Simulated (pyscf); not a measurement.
Elementary routes open to `[SiH3][AsH][GaH2]` in the gas phase (singlet surface):
A. `[GaH]=[AsH]` + `[SiH4]` (As–Si, Ga–H broken; H–Si formed)
B. `[SiH3][As]=[GaH]` + `[H][H]` (As–H, Ga–H broken; H–H formed)

PySCF, gas phase, ωB97X-D3(BJ)/def2-SVP geometries.

Question: Rank the routes by free-energy barrier at 298 K, lowest first, for ωB97M-D3(BJ)/def2-TZVP energies (ideal gas, 1 atm, RRHO with modes under 100 cm⁻¹ raised to 100, one conformer, R ln 2 for rigid chiral ones).

Answer: A (43.0 kcal/mol), B (49.5 kcal/mol)

Route A is the fastest of these, ahead of the next by 6.6 kcal/mol. The most stable products are those of B (ΔG = +11.3 kcal/mol), whose barrier is 6.6 kcal/mol higher: the kinetic and the thermodynamic product differ. At 1200 K A is still the fastest. A: On the product side the descent ends in a complex, 5.0 kcal/mol under the separated species and 13.6 kcal/mol under the saddle at ωB97X-D3(BJ)/def2-TZVP. B: On the product side the descent ends in an adduct with a Ga–Si contact (not fully relaxed), 1.1 kcal/mol under the separated species and 32.5 kcal/mol under the saddle at ωB97X-D3(BJ)/def2-TZVP. Only these routes are compared; each barrier is that of the saddle found, and lower ones may exist. Elements up to Kr have no core potential and no relativistic terms here.
